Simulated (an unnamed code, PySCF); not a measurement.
System: sum formula SiHSCl$_{2}$ (charge 0, doublet). It need not be the lowest isomer of its formula. SMILES: Cl[Si](S)Cl
Structure (B3LYP-D3(BJ)/def2-TZVP (unnamed code) minimum search):
```
Si
Cl 1 2.0640
Cl 1 2.0731 2 109.73
S 1 2.1439 2 105.30 3 120.61
H 4 1.3458 1 93.17 2 -174.04
```
Charge 0, spin multiplicity 2.


Wanted: enthalpy of formation at 298 K (from the atomisation energy, B3LYP-D3(BJ)/def2-TZVP harmonic zero-point and thermal terms from PySCF, and the atoms' enthalpies of formation in the G2/97 table, which holds older values for B and Si; no spin-orbit terms, and no core term in the frozen-core levels), in eV. Correlated levels leave the core frozen unless marked. UHF or UKS for open shells. Spin-orbit coupling is left out. No relativistic terms. The coupled-cluster limit lacks core correlation, which all-electron functionals hold. CBS(X,Y): correlation extrapolated as X^-3; Hartree-Fock from the larger set.

```tsv
level	program	enthalpy of formation at 298 K (eV)
HF/6-31G	unnamed code	6.04
HF/aug-cc-pV(D+d)Z	unnamed code	2.18
HF/cc-pV(D+d)Z	unnamed code	2.31
B3LYP-D3(BJ)/def2-TZVPD	unnamed code + dftd3	-2.29
r2SCANh-D4/def2-TZVPD	unnamed code + dftd4	-2.69
MP2/CBS(aug-cc-pV(T+d)Z,aug-cc-pV(Q+d)Z)	unnamed code	-3.08
CCSD(T)/CBS(aug-cc-pV(T+d)Z,aug-cc-pV(Q+d)Z)	unnamed code	-2.55
```
